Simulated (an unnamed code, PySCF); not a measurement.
This unnamed-code input computes a BLYP/def2-TZVPD energy:

Unnamed-code input:
```yaml
crystal:
  periodic: [false, false, false]
  atoms:
    - {symbol: C, position_ang: [-0.00000000, -0.00000000, -0.62581265]}
    - {symbol: N, position_ang: [0.00000000, 0.00000000, 0.53641084]}
basis:
  gaussian:
    orbitals: def2-TZVPD
hamiltonian:
  xc: {name: BLYP}
magnetization: {spin_polarized: true, initial_magnetization: 1}
output: {forces: true}
```

Task: Write an input for the same energy in PySCF and say what it gives.

Result: 
```python
from pyscf import gto, scf, dft

mol = gto.M(
    atom='''
    C    -0.00000000   -0.00000000   -0.62581265
    N     0.00000000    0.00000000    0.53641084
    ''',
    basis='def2-tzvpd',
    charge=0,
    spin=1,
    symmetry='C2v',
    verbose=4,
)

mf = dft.UKS(mol, xc='blyp').density_fit(auxbasis='def2-universal-jkfit')
mf.grids.level = 3
mf.conv_tol = 1e-9
mf.max_cycle = 100
mf.max_memory = 1500
mf.kernel()
if not mf.converged:
    mf = mf.newton()
    mf.kernel(mf.make_rdm1())
mf.analyze()
```
It gives -92.74042 Eh, and the unnamed code -92.74041 Eh, a difference of 0.01 mEh.
